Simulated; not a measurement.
in.yaml

```yaml
crystal:
  periodic: [false, false, false]
  atoms:
    - {symbol: Si, position_ang: [0.000000, 0.000000, 0.000000]}
    - {symbol: H, position_ang: [-0.011166, 1.090859, 1.083779]}
    - {symbol: H, position_ang: [-0.016843, -1.083830, 1.090736]}
    - {symbol: H, position_ang: [0.016843, 1.083830, -1.090736]}
    - {symbol: H, position_ang: [0.011166, -1.090859, -1.083779]}
basis:
  gaussian: {orbitals: "6-31++G**"}
total_charge: 1
magnetization: {spin_polarized: false, initial_magnetization: 3}
correlation: {active_space: {ras: {orbitals: [7, 3, 37], electrons: 14, max_holes: 2, max_particles: 2}, fixed_orbitals: true}}
scf: {lower_state_search: light}
```

```sh
$ dft run in.yaml --threads 1 --pin off --events-out ev --progress --plain --max-ram 2393MiB
```

(1) How does this run end?

## Answers

(1) Stopped by an error. The input was made wrong on purpose (electron count of the space is wrong), so the run isn't a sound calculation of what was asked.
```
417 factors; integrals over basis functions are off by at most 1.9e-3 eV
mean field evaluation 1: about -7907.2692 eV, gradient 1.0e1 eV
mean field evaluation 2: about -7907.2991 eV, gradient 1.0e1 eV
mean field evaluation 4: about -7908.4189 eV, gradient 1.1e0 eV
mean field evaluation 8: about -7908.4399 eV, gradient 5.5e-4 eV
mean field evaluation 16: about -7908.4399 eV, gradient 1.1e-3 eV
mean field evaluation 32: about -7908.4394 eV, gradient 1.8e-1 eV
mean field -7908.43989708 eV, -290.6298056845 hartree, gradient 1.1e-6 eV, S^2 3.750000; 3 other end points of the search recorded, 0 dependent functions left out
reference -7908.43989708 eV, -290.6298056845 hartree; 10, 7 occupied and 37, 40 virtual orbitals, 417 factors
Error: 14 electrons in 47 orbitals form no window around the highest filled level of the reference
```

Timing: the calculation behind this (5 atoms in its input) lasted 0.33 s of wall time on one thread of Arm Neoverse V1. The host was shared, so the time is rough. The program was a development build.
